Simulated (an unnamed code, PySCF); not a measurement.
Gas-phase reaction in SMILES: CSC [methylsulfanylmethane] -> CCS
Geometries: B3LYP-D3(BJ)/def2-TZVP minima from the unnamed code, one conformer each, not searched for the lowest.

Quantity: isomerisation energy (enthalpy at 298 K, with B3LYP-D3(BJ) rigid-rotor harmonic-oscillator terms from PySCF), in kcal/mol. Valence correlation only, unless marked. Spin-orbit coupling is left out. No relativistic terms. Basis-set limits of correlation are two-point, X^-3; Hartree-Fock from the larger set. [CCSD(T)-MP2]/basis is that difference in the basis named.

From measured enthalpies of formation at 298 K: -2.2 kcal/mol (CSC -8.9, G2/97 table; CCS -11.1, G2/97 table). It holds spin-orbit effects, and any other conformers, which the calculations lack, and core correlation, which the frozen-core levels lack. This is an older compilation, not checked against later work.

```
level                                                                             program  isomerisation energy (kcal/mol)  error against measurement
-------------------------------------------------------------------------  --------------  -------------------------------  -------------------------
HF/STO-3G                                                                         unnamed                              4.5                        6.7
HF/aug-cc-pV(T+d)Z                                                                unnamed                             -2.1                        0.1
SVWN5/def2-TZVPD                                                                  unnamed                             -2.2                        0.0
PBE-D4/def2-TZVPD                                                         unnamed + dftd4                             -1.0                        1.2
BLYP-D3(BJ)/def2-TZVPD                                                    unnamed + dftd3                             -1.0                        1.2
revPBE-D4/def2-TZVPD                                                      unnamed + dftd4                             -0.8                        1.4
B97M-V/def2-TZVPD                                                                 unnamed                             -1.5                        0.7
B3LYP-D3(BJ)/def2-TZVPD                                                   unnamed + dftd3                             -1.4                        0.8
PBE0/STO-3G                                                                       unnamed                              5.7                        7.9
PBE0-D4/def2-TZVP                                                         unnamed + dftd4                             -1.3                        0.9
PBE0-D4/def2-TZVPD                                                        unnamed + dftd4                             -1.4                        0.8
PBE0/def2-TZVP                                                                    unnamed                             -1.3                        0.9
BHLYP-D4/def2-TZVPD                                                       unnamed + dftd4                             -1.8                        0.4
TPSSh-D3(BJ)/def2-TZVPD                                                     PySCF + dftd3                             -0.7                        1.5
PBE-QIDH/def2-TZVPD                                                               unnamed                             -1.7                        0.5
SCS-MP2/aug-cc-pV(D+d)Z                                                           unnamed                             -3.7                       -1.5
CCSD/aug-cc-pV(D+d)Z                                                              unnamed                             -4.1                       -1.9
CCSD(T)/aug-cc-pV(D+d)Z                                                           unnamed                             -3.9                       -1.7
CCSD(T)/cc-pVDZ                                                                     PySCF                             -3.9                       -1.7
CCSD(T)/cc-pVTZ                                                                   unnamed                             -2.3                       -0.1
RI-MP2/CBS(aug-cc-pV(T+d)Z,aug-cc-pV(Q+d)Z)+[CCSD(T)-MP2]/aug-cc-pV(T+d)Z         unnamed                             -1.7                        0.5
```
